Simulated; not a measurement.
Cubic perovskite KNbO₃ (cubic high-temperature phase), treated with PBE0 (PAW).

Numerical settings: plane-wave cutoff 520 eV, 6×6×6 k mesh, no spin polarisation, scalar-relativistic PAW data made under PBE.

Computed at the level's own relaxed cell.

```xyz
5
Lattice="3.9804 0.0000 0.0000 0.0000 3.9804 0.0000 0.0000 0.0000 3.9804" Properties=species:S:1:pos:R:3 pbc="T T T"
K      0.0000     0.0000     0.0000
Nb     1.9902     1.9902     1.9902
O      1.9902     0.0000     1.9902
O      0.0000     1.9902     1.9902
O      1.9902     1.9902     0.0000
```

Question: Give the elastic tensor (Voigt notation, GPa, ions relaxed, in the Cartesian axes of the cell as printed).

Answer: 
```
  437.1    85.7    85.7     0.0     0.0     0.0
   85.7   437.1    85.7     0.0     0.0     0.0
   85.7    85.7   437.1     0.0     0.0     0.0
    0.0     0.0     0.0   105.9     0.0     0.0
    0.0     0.0     0.0     0.0   105.9     0.0
    0.0     0.0     0.0     0.0     0.0   105.9
```

Note: the relaxation could not lower the start's symmetry, so the cell can be a saddle point above a distorted one.
